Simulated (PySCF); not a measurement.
Species: 4-chloro-3-methyl-1-butene, C5H9Cl.
Cartesian coordinates in Å at the PBE0-D3(BJ)/def2-SVP level; atoms count from 1:
```xyz
15
C5H9Cl angstrom
C      1.727   -0.292   -0.061
C      0.458    0.023    0.200
C     -0.684   -0.109   -0.769
C     -1.763   -1.043   -0.227
C     -1.224    1.285   -1.072
Cl    -2.499    1.267   -2.329
H      2.025   -0.683   -1.039
H      2.512   -0.176    0.691
H      0.196    0.409    1.195
H     -0.293   -0.522   -1.715
H     -2.155   -0.674    0.735
H     -2.603   -1.113   -0.932
H     -1.357   -2.051   -0.062
H     -1.667    1.744   -0.175
H     -0.424    1.941   -1.441
```

Level of theory: PBE0-D3(BJ)/def2-SVP geometry optimisation, gas phase in PySCF.

Take the most abundant isotopes and a rigid rotor. The values belong to one conformer with, in the numbering `[CH2:1]=[CH:2][C@@H:3]([CH3:4])[CH2:5][Cl:6]`, C1–C2–C3–C4 121°, C2–C3–C5–Cl6 175°.

(1) What are A, B and C (cm⁻¹)?

(2) What kind of rotor is it?

(3) What does the inertial defect say?

(4) Give the other two planar moments, Paa and Pbb, and the rms extents of the mass along the axes.

(5) Where do the levels up to J = 2 lie, in MHz?

(6) Which lines would a microwave search look for?

## Answers

(1) Ia = 87.20, Ib = 358.16, Ic = 410.74 u·Å²; 505379 MHz·u·Å²/I gives 5795, 1411 and 1230 MHz, that is A = 0.19331, B = 0.04707, C = 0.04104 cm⁻¹.

(2) A near-prolate asymmetric top; Ray's κ = -0.921.

(3) Not planar: Δ = Ic − Ia − Ib = -34.62 u·Å². For a rigid frame Δ = −2 Σ m c², so Σ m c² = 17.31 u·Å² lies off the ab plane: 9.95 from hydrogen and 7.36 from heavier atoms. The atom farthest from that plane is 1.59 Å away.

(4) Paa = Σ m a² = (Ib + Ic − Ia)/2 = 340.85 and Pbb = Σ m b² = (Ia + Ic − Ib)/2 = 69.89 u·Å². With the mass M = 104.04 u, the rms extents √(P/M) along a, b and c are 1.81, 0.82, 0.41 Å.

(5) Above 0(0,0):
J = 1: 1(0,1) 2641, 1(1,1) 7026, 1(1,0) 7206
J = 2: 2(0,2) 7919, 2(1,2) 12128, 2(1,1) 12670, 2(2,1) 25823, 2(2,0) 25828
The levels of one J sum to (2J + 1)J(J + 1)(A + B + C)/3.

(6) The dipole components are |μa| = 1.63 D, |μb| = 0.13 D, |μc| = 0.55 D. Intensities carry the squares of the components, which stand as 1.00 : 0.01 : 0.12 (a : b : c). Some lines, for components of 0.1 D or more:

```json
{"type": "a", "branch": "R", "J(Ka,Kc)": "1(0,1) ← 0(0,0)", "MHz": "2641", "lower level (cm⁻¹)": "0.000"}
{"type": "b", "branch": "Q", "J(Ka,Kc)": "2(1,1) ← 2(0,2)", "MHz": "4751", "lower level (cm⁻¹)": "0.264"}
{"type": "c", "branch": "R", "J(Ka,Kc)": "1(1,0) ← 0(0,0)", "MHz": "7206", "lower level (cm⁻¹)": "0.000"}
{"type": "a", "branch": "R", "J(Ka,Kc)": "4(1,3) ← 3(1,2)", "MHz": "10916", "lower level (cm⁻¹)": "0.696"}
{"type": "c", "branch": "Q", "J(Ka,Kc)": "2(2,1) ← 2(1,1)", "MHz": "13153", "lower level (cm⁻¹)": "0.423"}
{"type": "a", "branch": "R", "J(Ka,Kc)": "5(1,4) ← 4(1,3)", "MHz": "13634", "lower level (cm⁻¹)": "1.060"}
{"type": "b", "branch": "Q", "J(Ka,Kc)": "5(2,4) ← 5(1,5)", "MHz": "14799", "lower level (cm⁻¹)": "1.424"}
{"type": "c", "branch": "R", "J(Ka,Kc)": "2(2,1) ← 1(1,1)", "MHz": "18797", "lower level (cm⁻¹)": "0.234"}
{"type": "b", "branch": "R", "J(Ka,Kc)": "3(2,2) ← 2(1,1)", "MHz": "21077", "lower level (cm⁻¹)": "0.423"}
{"type": "b", "branch": "Q", "J(Ka,Kc)": "5(3,3) ← 5(2,4)", "MHz": "22421", "lower level (cm⁻¹)": "1.918"}
{"type": "c", "branch": "R", "J(Ka,Kc)": "4(4,0) ← 3(3,0)", "MHz": "41889", "lower level (cm⁻¹)": "1.872"}
{"type": "c", "branch": "R", "J(Ka,Kc)": "5(4,1) ← 4(3,1)", "MHz": "44531", "lower level (cm⁻¹)": "2.225"}
```

No PBE0-D3(BJ)/def2-SVP frequencies stand behind this structure, so it isn't proved a minimum. Constants of a rigid frame at the computed geometry: no zero-point averaging, no centrifugal distortion. A rigid rotor knows nothing of internal rotation, which can split or shift real lines. Quadrupole hyperfine structure (35Cl) is left out.

The PBE0-D3(BJ)/def2-SVP geometry optimisation behind this (15 atoms in its input) took 56 s (wall time) on one thread of Arm Neoverse V1, with a peak memory of 0.68 GiB. The host was shared with other jobs, which can slow a run.
